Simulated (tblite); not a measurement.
C5H12N (doublet state).
Numbering: `[CH3:1][N:2][CH2:3][CH:4]([CH3:5])[CH3:6]` (hydrogens: H7, H8, H9 on C1; H10, H11 on C3; H12 on C4; H13, H14, H15 on C5; H16, H17, H18 on C6)

Cartesian coordinates in Å at the GFN2-xTB level; atoms count from 1:
```
atom  x, y, z in Å
C1     2.522   -0.313    0.213
N2     1.638   -0.134   -0.864
C3     0.382   -0.747   -0.774
C4    -0.667    0.202   -0.114
C5    -1.995   -0.526    0.043
C6    -0.827    1.466   -0.948
H7     3.504   -0.590   -0.186
H8     2.202   -1.060    0.956
H9     2.671    0.652    0.717
H10    0.032   -0.958   -1.790
H11    0.398   -1.678   -0.180
H12   -0.282    0.471    0.876
H13   -1.886   -1.414    0.662
H14   -2.381   -0.829   -0.928
H15   -2.724    0.131    0.512
H16   -1.485    2.172   -0.445
H17   -1.252    1.227   -1.920
H18    0.142    1.933   -1.105
```

Computed with GFN2-xTB (tblite): harmonic, unscaled wavenumbers at the GFN2-xTB geometry, gas phase. Against measured fundamentals such values can be off by several per cent, at times by over 20. One conformer, not necessarily the lowest. Open shells enter through the occupations alone, without spin polarisation, and single modes of such species can be off by tens of per cent.

Harmonic wavenumbers (cm⁻¹): 48.6, 78.0, 82.8, 200.6, 221.2, 250.4, 332.9, 416.4, 423.2, 493.5, 835.6, 924.8, 948.6, 964.0, 976.8, 1001.2, 1006.3, 1086.8, 1123.6, 1160.1, 1190.1, 1223.7, 1254.3, 1278.6, 1304.0, 1331.9, 1379.0, 1403.1, 1416.8, 1426.5, 1456.5, 1470.7, 1486.2, 1494.0, 1498.8, 1504.5, 2794.1, 2847.8, 2866.0, 2922.3, 2924.5, 2933.0, 3023.3, 3027.4, 3028.3, 3034.2, 3037.8, 3054.1.

A = 6237, B = 2058, C = 1795 MHz; mass 86.097 u (most abundant isotopes); point group C1, symmetry number 1; spin multiplicity 2.

Zero-point energy?

½Σν̃ = 35093 cm⁻¹ = 419.81 kJ/mol.

Give the ideal-gas entropy at 273.15 K and 1 bar in the rigid-rotor, harmonic-oscillator model (classical rotation).

Translation 162.60, rotation 112.03, vibration 90.24, spin (R ln 2) 5.76: S = 370.6 J/(mol K).

And Cp and H(273.15 K) − H(0)?

Cp = 120.33 J/(mol K), of which vibrations give 87.07 (their classical limit is 48 R = 399.1); H(273.15 K) − H(0) = 21.70 kJ/mol without the zero-point energy, 12.62 from vibrations.

What must be added to the electronic energy to get the Gibbs energy at 273.15 K and 1 bar?

ZPE + [H(273.15 K) − H(0)] − T·S = 419.81 + 21.70 − 101.24 = 340.27 kJ/mol.

Blend soft modes into free rotors: weight 1/[1 + (100 cm⁻¹/ν̃)⁴] for the oscillator and the rest for a rotor with moment μB/(μ + B), μ = h/(8π²ν), B = 10⁻⁴⁴ kg m². What vibrational entropy results?

81.26 J/(mol K) in place of 90.24, which changes −T·S at 273.15 K by +2.45 kJ/mol.

How do the functions run with temperature in this model?

```csv
T (K),S (J/(mol K)),Cp (J/(mol K)),H − H(0) (kJ/mol),G − H(0) (kJ/mol),ln q(vib)
100,278.7,70.8,5.19,-22.69,1.58
200,336.8,98.7,13.72,-53.64,3.78
300,382.3,129.3,25.05,-89.64,5.84
500,464.7,197.9,57.88,-174.45,9.82
800,575.5,273.7,129.50,-330.88,15.72
1000,640.5,308.2,187.87,-452.59,19.52
```

q(vib) and H(0) count from the zero-point level.

Which modes carry the vibrational entropy at 273.15 K?

48.6 cm⁻¹: 19.67; 78.0 cm⁻¹: 15.77; 82.8 cm⁻¹: 15.28; 200.6 cm⁻¹: 8.23; 221.2 cm⁻¹: 7.50; 250.4 cm⁻¹: 6.59 J/(mol K); the other 42 give 17.21 together.

Hindered rotation and anharmonicity are outside this model. Other conformers, if any are populated, would add a mixing term that is left out. The structure is chiral; the term R ln 2 for an equal mix with its mirror image is left out.

Run time: the GFN2-xTB harmonic vibrations run behind this (18 atoms in its input) took 0.46 s on one thread of Arm Neoverse V1. The host was shared with other jobs, which can slow a run.
